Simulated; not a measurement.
Ideal-gas functions of `CC(=O)C#N` at 800 K and 1 bar, from a frequency run at PBE0-D4/def2-TZVP.

Molar mass 69.06 g/mol, point group Cs (symmetry number 1), electronic degeneracy 1, moments of inertia 49.264, 120.286, 166.44 u Å². Harmonic wavenumbers (cm⁻¹, unscaled): 131, 181, 257, 437, 598, 612, 732, 987, 1041, 1208, 1386, 1448, 1454, 1828, 2359, 3056, 3125, 3181.

Use S(trans) = R[1.5 ln M + 2.5 ln T − 1.1517]; rotational temperatures θ = 24.2544 K / I; S(rot) = R[ln(√π/σ · √(T³/θAθBθC)) + 1.5]; for each mode x = 1.438777 ν̃/T, S = R[x/(eˣ − 1) − ln(1 − e⁻ˣ)] and H = RT x/(eˣ − 1); 1 cm⁻¹ = 0.0119627 kJ/mol; R = 8.31446 J/(mol·K).

Q: By hand: the entropy, in J/(mol·K).

A: Translation 182.2. Rotation: θ = 0.4923, 0.2016, 0.1457 K, giving 118.2. Vibration, mode by mode: 20.35, 17.68, 14.80, 10.53, 8.10, 7.92, 6.60, 4.56, 4.22, 3.33, 2.59, 2.37, 2.35, 1.38, 0.63, 0.22, 0.20, 0.18, in all 108.0. Electronic 0.0. Sum 408.4 J/(mol·K).

Q: By hand: H − E and G − E in kJ/mol, counted from the electronic energy.

A: Zero-point energy ½ × 24021 × 0.0119627 = 143.7; thermal vibration 44.1; translation, rotation and pV give 4 RT = 26.6. H − E = 214.4 kJ/mol, and G − E = 214.4 − 800 × 408.4/1000 = -112.3 kJ/mol.

Vibration gives 26 % of the entropy, 20.4 J/(mol·K) of it from the mode under 150 cm⁻¹: soft modes count most, and the harmonic formula is weakest for them.

Wall times of runs on this molecule (8 atoms): PBE0-D4/def2-TZVP relaxation, 15 s; PBE0-D4/def2-TZVP vibrational analysis, 73 s. They ran on one NVIDIA H100 GPU, with 2 threads of AMD EPYC 7R13. The hosts and some GPUs were shared, and the program was a development build.
